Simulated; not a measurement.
Rock-salt MgSe, treated with G0W0@HSE06 (hard PAW, contour deformation, complete-basis limit).

Numerical settings: largest k mesh 10×10×10 (not extrapolated in the mesh).

The cell has the measured lattice: a = b = c = 5.4600 Å, α = β = γ = 90.00°.

Task: Give the computed band gap.

Result: 
- band gap: 3.60 eV (indirect)

Note: GW on a hybrid start was not checked against another program; cell and atoms aren't relaxed at this level; the gap holds a correction of +0.30 eV to the complete basis.

Spin–orbit coupling is not included.

The computed numbers hold no vibrational or temperature effects.
